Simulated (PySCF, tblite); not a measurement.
# C3H3NO: Lewis adducts, NMR shifts, part 3 of 3

tblite 0.8.0 and PySCF 2.14.0. Atoms count from 0. Earlier steps stand in the parts before.

### 21 Lewis adducts: wB97X-D3(BJ)/ma-def2-TZVP

This step combines the energies above: geometries from PBE0-D3(BJ)/ma-def2-SVP, zero-point and thermal terms from PBE0-D3(BJ)/ma-def2-SVP.

Job settings and geometry (Å):

```
{"job": {"kind": "la", "atoms": [2], "partners": ["H-", "CH3-"], "geom": {"xc": "PBE0", "basis": "ma-def2-SVP", "d3": "d3bj", "grid": 1}, "hess": 1, "level": {"xc": "wB97X", "basis": "ma-def2-TZVP", "d3": "d3bj", "solvents": ["dichloromethane"]}}, "charge": 0, "multiplicity": 1}
C      2.029784     0.493319     0.121972
C      0.913134     0.029101     0.193906
C     -0.414510    -0.573521     0.313483
N     -1.392659     0.095668    -0.350001
O     -0.606087    -1.584673     0.956071
H      3.025656     0.895503     0.065161
H     -1.200381     0.932251    -0.882088
H     -2.335326    -0.270193    -0.310281
```

Output (the driver's rows laid out field by field):

```text
Lewis adducts, wB97X-D3(BJ)/ma-def2-TZVP // PBE0-D3(BJ)/ma-def2-SVP

row 1
  formula                 C3H4NO
  charge                  -1
  multiplicity            1
  smiles                  C#C[C@H](N)[O-]
  kept                    yes
  pieces                  1
  point_group             C1
  partner                 H-
  start_atom              2
  bound_to                2 C 1.137
  nearest                 2 C 1.137
  parent_bonds_kept       yes
  electronic              154.09
  enthalpy                136.34
  free_energy             105.0
  solution                dichloromethane 60.97
  partner_charge          0.042

row 2
  formula                 C4H6NO
  charge                  -1
  multiplicity            1
  smiles                  C#C[C@](C)(N)[O-]
  kept                    yes
  pieces                  1
  point_group             C1
  partner                 CH3-
  start_atom              2
  bound_to                2 C 1.556
  nearest                 2 C 1.556
  parent_bonds_kept       yes
  electronic              212.25
  enthalpy                197.83
  free_energy             149.23
  solution                dichloromethane 143.73
  partner_charge          -0.083
```

Run time: 9.7 min. Hardware: 1 thread of Arm Neoverse V1, shared host.

Some single points behind these values are not shown above.

Energy given off on binding (kJ/mol, gas phase, 298 K for the thermal columns):

| partner | nearest atom | electronic | enthalpy | free energy |
| --- | --- | --- | --- | --- |
| H- | C2, 1.14 Å | 154.1 | 136.3 | 105.0 |
| CH3- | C2, 1.56 Å | 212.2 | 197.8 | 149.2 |

Enthalpies in a continuum (kJ/mol, same sign): dichloromethane: H- 61.0, CH3- 143.7.

### 22 NMR shifts: GIAO PBE0/pcSseg-1

Job settings and geometry (Å):

```
{"job": {"kind": "nmr", "xc": "PBE0", "basis": "pcSseg-1", "pop": false}, "charge": 0, "multiplicity": 1}
C      2.029784     0.493319     0.121972
C      0.913134     0.029101     0.193906
C     -0.414510    -0.573521     0.313483
N     -1.392659     0.095668    -0.350001
O     -0.606087    -1.584673     0.956071
H      3.025656     0.895503     0.065161
H     -1.200381     0.932251    -0.882088
H     -2.335326    -0.270193    -0.310281
```

Level: GIAO PBE0/pcSseg-1 NMR shielding, non-relativistic, gas phase.

Standard output:

```text
coarse grid: 7272 points
cycle   1  E = -245.5448636836  dE =  8.693e-01  |g| = 8.490e-01  |ddm| = 2.730e+00
cycle   2  E = -244.9571303577  dE =  5.877e-01  |g| = 1.890e+00  |ddm| = 3.010e+00
cycle   3  E = -245.6801154994  dE = -7.230e-01  |g| = 2.250e-01  |ddm| = 2.358e+00
cycle   4  E = -245.6903257032  dE = -1.021e-02  |g| = 8.927e-02  |ddm| = 2.294e-01
cycle   5  E = -245.6916969264  dE = -1.371e-03  |g| = 3.284e-02  |ddm| = 6.753e-02
cycle   6  E = -245.6919186404  dE = -2.217e-04  |g| = 1.294e-02  |ddm| = 2.977e-02
cycle   7  E = -245.6919566469  dE = -3.801e-05  |g| = 4.093e-03  |ddm| = 9.400e-03
cycle   8  E = -245.6919603538  dE = -3.707e-06  |g| = 9.028e-04  |ddm| = 3.291e-03
final grid: 71944 points
cycle   9  E = -245.7299851859  dE = -3.069e-06  |g| = 1.134e-02  |ddm| = 2.671e-02
cycle  10  E = -245.7299006267  dE =  8.456e-05  |g| = 2.390e-02  |ddm| = 2.868e-02
cycle  11  E = -245.7300095218  dE = -1.089e-04  |g| = 1.109e-03  |ddm| = 2.081e-02
cycle  12  E = -245.7300097833  dE = -2.616e-07  |g| = 1.921e-04  |ddm| = 1.093e-03
cycle  13  E = -245.7300097847  dE = -1.345e-09  |g| = 1.824e-04  |ddm| = 2.329e-04
cycle  14  E = -245.7300097925  dE = -7.857e-09  |g| = 3.421e-05  |ddm| = 1.252e-04
cycle  15  E = -245.7300097927  dE = -2.254e-10  |g| = 1.347e-05  |ddm| = 2.787e-05
converged SCF energy = -245.7300097927

GIAO shielding tensors (ppm)
atom      isotropic    diamagn.    paramagn.     s11        s22        s33       span
  0 C      105.731     257.000    -151.270     35.528     45.203    236.460    200.933
  1 C      105.202     259.171    -153.969      1.531     18.749    295.325    293.794
  2 C       32.020     241.990    -209.970    -69.341     71.587     93.815    163.156
  3 N      143.846     322.924    -179.077     41.956    146.994    242.589    200.634
  4 O     -110.747     399.945    -510.692   -411.240   -242.391    321.390    732.630
  5 H       28.754      31.516      -2.762     24.312     24.578     37.372     13.060
  6 H       26.365      31.621      -5.256     22.270     25.083     31.741      9.471
  7 H       26.807      30.238      -3.431     22.584     23.337     34.502     11.918
```

It took 3.9 s on 1 thread of Arm Neoverse V1, shared host.

No reference compound was run at this level, so shieldings alone are listed.

| atoms | environment | σ (ppm) |
| --- | --- | --- |
| C2 | amide carbonyl carbon | 32.0 |
| C1 | alkyne carbon | 105.2 |
| C0 | terminal alkyne carbon | 105.7 |
| H6 | hydrogen on an amide-type nitrogen | 26.36 |
| H7 | hydrogen on an amide-type nitrogen | 26.81 |
| H5 | hydrogen on a terminal alkyne carbon | 28.75 |
| N3 | amide-type nitrogen | 143.8 |
| O4 | amide-type carbonyl oxygen | -110.7 |

### 23 NMR shifts (C₃H₄NO−): GIAO PBE0/pcSseg-1

Job settings and geometry (Å):

```
{"job": {"kind": "nmr", "xc": "PBE0", "basis": "pcSseg-1", "pop": false}, "charge": -1, "multiplicity": 1}
C      1.894099     0.693224     0.638416
C      0.920050     0.074580     0.242036
C     -0.264622    -0.776526    -0.159198
N     -1.216102     0.165985    -0.849929
O     -0.765169    -1.476245     0.829903
H      2.746747     1.231600     1.005847
H     -2.004292    -0.436305    -1.095466
H     -1.588567     0.751860    -0.097718
H      0.133482    -1.391217    -1.028778
```

Level: GIAO PBE0/pcSseg-1 NMR shielding, non-relativistic, gas phase.

Standard output:

```text
coarse grid: 7888 points
cycle   1  E = -246.0618689625  dE =  6.241e-01  |g| = 9.878e-01  |ddm| = 2.813e+00
cycle   2  E = -242.9377591671  dE =  3.124e+00  |g| = 2.947e+00  |ddm| = 5.063e+01
cycle   3  E = -246.1695696969  dE = -3.232e+00  |g| = 5.895e-01  |ddm| = 5.043e+01
cycle   4  E = -246.2462705668  dE = -7.670e-02  |g| = 3.131e-01  |ddm| = 7.060e-01
cycle   5  E = -246.2603092363  dE = -1.404e-02  |g| = 1.797e-01  |ddm| = 4.272e-01
cycle   6  E = -246.2676990230  dE = -7.390e-03  |g| = 4.616e-02  |ddm| = 1.861e-01
cycle   7  E = -246.2681656841  dE = -4.667e-04  |g| = 1.328e-02  |ddm| = 5.020e-02
cycle   8  E = -246.2682048233  dE = -3.914e-05  |g| = 1.954e-03  |ddm| = 1.525e-02
cycle   9  E = -246.2682056768  dE = -8.534e-07  |g| = 6.190e-04  |ddm| = 3.054e-03
final grid: 77312 points
cycle  10  E = -246.3075676562  dE = -1.281e-05  |g| = 1.007e-02  |ddm| = 2.771e-02
cycle  11  E = -246.3075261108  dE =  4.155e-05  |g| = 1.794e-02  |ddm| = 3.374e-02
cycle  12  E = -246.3075864114  dE = -6.030e-05  |g| = 1.596e-03  |ddm| = 2.581e-02
cycle  13  E = -246.3075869517  dE = -5.404e-07  |g| = 2.909e-04  |ddm| = 2.307e-03
cycle  14  E = -246.3075869581  dE = -6.398e-09  |g| = 2.413e-04  |ddm| = 4.900e-04
cycle  15  E = -246.3075869725  dE = -1.435e-08  |g| = 3.280e-05  |ddm| = 2.176e-04
cycle  16  E = -246.3075869727  dE = -2.174e-10  |g| = 1.318e-05  |ddm| = 4.439e-05
converged SCF energy = -246.3075869727

GIAO shielding tensors (ppm)
atom      isotropic    diamagn.    paramagn.     s11        s22        s33       span
  0 C      127.072     258.170    -131.098     64.557     81.663    234.997    170.440
  1 C       76.116     266.044    -189.928    -35.894    -31.367    295.608    331.502
  2 C      100.535     230.565    -130.029     67.758     81.537    152.311     84.553
  3 N      157.177     315.387    -158.210     87.656    144.457    239.418    151.762
  4 O      166.622     402.131    -235.509     72.444    141.975    285.449    213.006
  5 H       30.125      33.709      -3.584     25.706     26.065     38.605     12.898
  6 H       31.263      31.573      -0.310     26.679     29.863     37.247     10.568
  7 H       31.336      31.817      -0.482     27.035     31.929     35.042      8.008
  8 H       24.870      26.204      -1.334     21.509     22.657     30.445      8.936
```

It took 4.7 s on 1 thread of Arm Neoverse V1, shared host.

No reference compound was run at this level, so shieldings alone are listed. Atoms listed in one row are averaged.

```
 atoms                             environment  σ (ppm)
    C1                    carbon bonded to 2 C     76.1
    C2             carbon bonded to C, N, O, H    100.5
    C0                   carbon bonded to C, H    127.1
    H8  hydrogen on a carbon bonded to C, N, O    24.87
    H5        hydrogen on a carbon bonded to C    30.13
H6, H7      hydrogen on a nitrogen bonded to C    31.30
    N3               nitrogen bonded to C, 2 H    157.2
    O4                      oxygen bonded to C    166.6
```

### 24 NMR shifts (C4H6NO−): GIAO PBE0/pcSseg-1

Job settings and geometry (Å):

```
{"job": {"kind": "nmr", "xc": "PBE0", "basis": "pcSseg-1", "pop": false}, "charge": -1, "multiplicity": 1}
C      1.943724     0.781517     0.402141
C      0.934982     0.141414     0.156976
C     -0.283421    -0.741118    -0.048908
N     -1.381420     0.223643    -0.438471
O     -0.545182    -1.472597     1.012029
H      2.830087     1.334908     0.645467
H     -2.203794    -0.382186    -0.495791
H     -1.548723     0.764980     0.411837
C     -0.012762    -1.582612    -1.329343
H      0.810132    -2.282989    -1.124539
H     -0.920839    -2.173694    -1.537239
H      0.231383    -0.963571    -2.209111
```

With the program's defaults for keys left out, this is: GIAO PBE0/pcSseg-1 NMR shielding, non-relativistic, gas phase.

Standard output:

```text
coarse grid: 10216 points
cycle   1  E = -285.3061486052  dE =  6.948e-01  |g| = 1.014e+00  |ddm| = 3.148e+00
cycle   2  E = -282.0874975789  dE =  3.219e+00  |g| = 2.937e+00  |ddm| = 5.487e+01
cycle   3  E = -285.4038804969  dE = -3.316e+00  |g| = 6.679e-01  |ddm| = 5.476e+01
cycle   4  E = -285.5090734800  dE = -1.052e-01  |g| = 2.910e-01  |ddm| = 7.184e-01
cycle   5  E = -285.5170809537  dE = -8.007e-03  |g| = 2.108e-01  |ddm| = 4.692e-01
cycle   6  E = -285.5276966812  dE = -1.062e-02  |g| = 4.971e-02  |ddm| = 2.182e-01
cycle   7  E = -285.5282014612  dE = -5.048e-04  |g| = 1.542e-02  |ddm| = 6.053e-02
cycle   8  E = -285.5282524995  dE = -5.104e-05  |g| = 2.304e-03  |ddm| = 1.594e-02
cycle   9  E = -285.5282535890  dE = -1.089e-06  |g| = 7.394e-04  |ddm| = 3.536e-03
final grid: 99264 points
cycle  10  E = -285.5741593268  dE = -2.027e-05  |g| = 1.075e-02  |ddm| = 3.501e-02
cycle  11  E = -285.5741115864  dE =  4.774e-05  |g| = 1.912e-02  |ddm| = 3.375e-02
cycle  12  E = -285.5741816182  dE = -7.003e-05  |g| = 1.897e-03  |ddm| = 2.475e-02
cycle  13  E = -285.5741823797  dE = -7.615e-07  |g| = 3.199e-04  |ddm| = 2.251e-03
cycle  14  E = -285.5741823859  dE = -6.158e-09  |g| = 2.789e-04  |ddm| = 5.067e-04
cycle  15  E = -285.5741824050  dE = -1.906e-08  |g| = 4.420e-05  |ddm| = 2.613e-04
cycle  16  E = -285.5741824054  dE = -4.451e-10  |g| = 1.309e-05  |ddm| = 6.850e-05
converged SCF energy = -285.5741824054

GIAO shielding tensors (ppm)
atom      isotropic    diamagn.    paramagn.     s11        s22        s33       span
  0 C      126.068     259.116    -133.048     62.816     82.589    232.800    169.984
  1 C       75.340     264.304    -188.963    -36.733    -34.432    297.185    333.918
  2 C       99.971     226.813    -126.842     68.548     84.919    146.445     77.896
  3 N      147.590     315.161    -167.571     80.911    127.903    233.957    153.046
  4 O      159.890     402.145    -242.255     70.331    147.658    261.681    191.351
  5 H       30.063      34.074      -4.011     25.526     25.903     38.760     13.234
  6 H       31.592      32.827      -1.235     26.879     32.030     35.868      8.988
  7 H       31.009      32.068      -1.059     26.032     31.221     35.775      9.743
  8 C      143.600     249.051    -105.450    121.835    127.037    181.929     60.094
  9 H       30.309      29.983       0.326     27.912     29.113     33.902      5.990
 10 H       30.851      30.898      -0.048     28.431     30.074     34.047      5.615
 11 H       29.810      29.792       0.018     26.730     27.784     34.916      8.186
```

Wall time 8.7 s (1 thread of Arm Neoverse V1, shared host); peak memory 0.69 GiB.

No reference compound was run at this level, so shieldings alone are listed. Atoms listed in one row are averaged.

```
       atoms                         environment  σ (ppm)
          C1                carbon bonded to 2 C     75.3
          C2          carbon bonded to 2 C, N, O    100.0
          C0               carbon bonded to C, H    126.1
          C8             carbon bonded to C, 3 H    143.6
          H5    hydrogen on a carbon bonded to C    30.06
H9, H10, H11    hydrogen on a carbon bonded to C    30.32
      H6, H7  hydrogen on a nitrogen bonded to C    31.30
          N3           nitrogen bonded to C, 2 H    147.6
          O4                  oxygen bonded to C    159.9
```

### 25 Spectra of the species

Job settings and geometry (Å):

```
{"job": {"kind": "la", "atoms": [2], "partners": ["H-", "CH3-"], "geom": {"xc": "PBE0", "basis": "ma-def2-SVP", "d3": "d3bj", "grid": 1}, "hess": 1, "level": {"xc": "wB97X", "basis": "ma-def2-TZVP", "d3": "d3bj", "solvents": ["dichloromethane"]}, "spectra": true}, "charge": 0, "multiplicity": 1}
C      2.029784     0.493319     0.121972
C      0.913134     0.029101     0.193906
C     -0.414510    -0.573521     0.313483
N     -1.392659     0.095668    -0.350001
O     -0.606087    -1.584673     0.956071
H      3.025656     0.895503     0.065161
H     -1.200381     0.932251    -0.882088
H     -2.335326    -0.270193    -0.310281
```

Standard output:

```text
nmr C#CC(N)=O +0: GIAO PBE0/pcSseg-1 NMR shielding, non-relativistic, gas phase
nmr C#C[C@H](N)[O-] -1: GIAO PBE0/pcSseg-1 NMR shielding, non-relativistic, gas phase
nmr C#C[C@](C)(N)[O-] -1: GIAO PBE0/pcSseg-1 NMR shielding, non-relativistic, gas phase
```

It took 17 s on 1 thread of Arm Neoverse V1, shared host; peak memory 0.69 GiB.

This step only lists the spectra that were run on the species above.

### 26 Outcome

The summary covers parts 1 to 3.

```
                                                quantity                                                                            value
               strongest single infrared mode (GFN2-xTB)                                                            1748 cm⁻¹, 516 km/mol
                            zero-point energy (GFN2-xTB)                                                                    33.1 kcal/mol
                                             point group                                                                               Cs
                    rotational constants (main isotopes)                                                            11.48, 4.11, 3.03 GHz
  binding enthalpy (−ΔH), H- (wB97X-D3(BJ)/ma-def2-TZVP)                                                                     136.3 kJ/mol
binding enthalpy (−ΔH), CH3- (wB97X-D3(BJ)/ma-def2-TZVP)                                                                     197.8 kJ/mol
                shieldings of C, H, N, O (PBE0/pcSseg-1)  C2 32.0, C1 105.2, C0 105.7, H6 26.4, H7 26.8, H5 28.8, N3 143.8, O4 -110.7 ppm
```

All 18 modes are real, so the xTB geometry is a minimum. The strongest single mode, at 1748 cm⁻¹, moves mainly C2 and O4. GFN2-xTB is a fitted tight-binding method: band positions and strengths are rough. Its intensities can rank the bands wrongly. Over 3 steps the energy fell by 0.031 eV; of the close pairs, C0–H5 changed most, 1.051 to 1.076 Å (PBE0/ma-def2-SVP). At wB97X-D3(BJ)/ma-def2-TZVP the binding enthalpy (−ΔH) runs from 136.3 kJ/mol (H-) to 197.8 kJ/mol (CH3-). At PBE0/pcSseg-1: Shielding is most anisotropic at O4 (span 733 ppm, paramagnetic term -511 ppm).
